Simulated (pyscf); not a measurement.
Concerted two-bond exchange: HO–Ga [singlet] + NH₃ → O=GaH + NH₃

Gas phase, singlet surface, charge 0. Bonds broken: O2–H3, N4–H5. Bonds formed: Ga1–H5, H3–N4. Structures and frequencies: ωB97X-D3(BJ)/def2-SVP in PySCF. MP2 and CC: frozen core, UHF for open shells. ΔMP2 is the change of the MP2 total energy from the triple- to the quadruple-zeta basis.

Transition state (Å):

```xyz
7

Ga     1.1374     0.2666    -1.4542
O      1.3450     1.9084    -1.1917
H     -1.0318     0.3322     0.6959
N     -1.0685    -0.6676     0.4575
H     -0.2849    -0.7729    -0.3464
H     -0.8287    -1.2349     1.2766
H     -1.9967    -0.9118     0.0982
```

One imaginary mode, 129i cm⁻¹; descent along it reached the two sides named, in the forms told below.

| bond | change | reactant side (Å) | saddle | product side |
|---|---|---|---|---|
| O2–H3 | breaks | 0.980 | 3.4 | 6.0 |
| N4–H5 | breaks | 1.020 | 1.128 | 2.375 |
| Ga1–H5 | forms | 4.7 | 2.081 | 1.526 |
| H3–N4 | forms | 1.873 | 1.029 | 1.021 |

Electronic energies relative to the separated reactants (kJ/mol):

```csv
level,barrier,reaction energy,reverse barrier
ωB97X-D3(BJ)/def2-TZVP,280.9,+188.1,92.9
PBE/def2-TZVP,232.7,+165.7,67.0
r²SCAN/def2-TZVP,246.1,+169.2,76.9
B3LYP-D3(BJ)/def2-TZVP,266.8,+193.3,73.6
PBE0-D3(BJ)/def2-TZVP,263.0,+189.5,73.5
M06-2X/def2-TZVP,304.6,+212.0,92.6
ωB97M-D3(BJ)/def2-TZVP,287.8,+201.3,86.4
HF/def2-TZVP,373.3,+246.3,127.0
MP2/def2-QZVPP,246.4,+159.0,87.4
CCSD/def2-TZVPP,297.1,+191.5,105.5
CCSD(T)/def2-TZVPP,271.2,+174.3,96.8
CCSD(T)/def2-TZVPP + ΔMP2(QZVPP),268.1,+181.6,86.6
```

With CCSD(T)/def2-TZVPP + ΔMP2(QZVPP) energies and thermal terms (ideal gas, 1 atm, RRHO with modes under 100 cm⁻¹ raised to 100, one conformer, R ln 2 for chiral ones without a mode under 150 cm⁻¹), in kJ/mol:

```tsv
T (K)	ΔH‡	ΔG‡	ΔH	ΔG
298	272.5	312.7	+175.4	+180.8
600	270.3	354.6	+175.4	+186.3
900	270.8	396.7	+176.7	+191.6
1200	272.8	438.4	+178.5	+196.3
```

On the reactant side the descent ends in a complex, 27.1 kJ/mol under the separated species and 308.0 kJ/mol under the saddle at ωB97X-D3(BJ)/def2-TZVP. The reactants may also form a dative adduct at HO–Ga [singlet]; it and routes through it were not searched. The products may also form a dative adduct at O=GaH; it and routes through it were not searched. The same reactants have a lower exit, to H₂N–GaH–OH (barrier +222.0 kJ/mol at ωB97M-D3(BJ), against +287.8 kJ/mol here). This is the saddle that the search found; another between the same sides may lie lower. The CCSD(T) − MP2 part came from the unnamed code, without density fitting, on the same reference. The frozen core leaves the outer d or s,p core shells of the metals and heavy elements correlated in the MP2 and CC values, and def2-TZVPP describes them poorly, which can shift differences by a few kcal/mol. Elements up to Kr have no core potential and no relativistic terms here.
